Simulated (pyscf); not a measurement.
Single points on ωB97X-D3(BJ)/def2-SVP structures (PySCF, gas phase).

Task: `[BH2][CH2]` [doublet] + `[H][H]` → `[BH2][CH3]` + `[H]` [doublet]
Surface: doublet. Broken: H–H. Formed: C–H. Give ΔE‡ and ΔE from ωB97M-D3(BJ)/def2-TZVP, relative to the separated reactants.

Result: ΔE‡ = 15.7 kcal/mol, ΔE = +8.1 kcal/mol. Zero-point energy shifts the barrier by +0.4 kcal/mol. It is a hydrogen abstraction, with an imaginary mode of 1461i cm⁻¹. One saddle was located; it need not be the lowest between these sides. The angle at the transferred H is 168°.
